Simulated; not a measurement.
We consider chalcopyrite CdSnP2, described by rVV10 (plane waves, PAW).

Settings: plane-wave cutoff 520 eV, 8×8×8 k mesh, Fermi–Dirac smearing 0.01 eV, scalar-relativistic PAW data made under PBE.

A third-order Birch–Murnaghan fit to the energies gives V0 = 26.483 Å³/atom, B0 = 56.5 GPa, B′ = 4.9.

| V (Å³/atom) | P (GPa) |
|---|---|
| 25.420 | [?] |
| 25.950 | [?] |
| 26.479 | 0.005 |
| 27.009 | [?] |
| 27.538 | [?] |

Q: Estimate the withheld pressures from this fit; the answers are the runs' own values.

A: 
- 25.420, P (GPa): 2.554
- 25.950, P (GPa): 1.207
- 27.009, P (GPa): -1.057
- 27.538, P (GPa): -2.012

The formula P = (3/2) B0 (x^(7/3) − x^(5/3)) [1 + (3/4)(B′ − 4)(x^(2/3) − 1)] with x = V0/V meets the computed pressures within 0.01 GPa when these rounded values are put in.

Shape and atoms are relaxed at each volume.

Note: the relaxation could not lower the start's symmetry, so the cell can be a saddle point above a distorted one; the bulk modulus comes from volumes at which shape and atoms were relaxed.

Spin–orbit coupling is not included.

Static lattice: no zero-point or thermal effects.
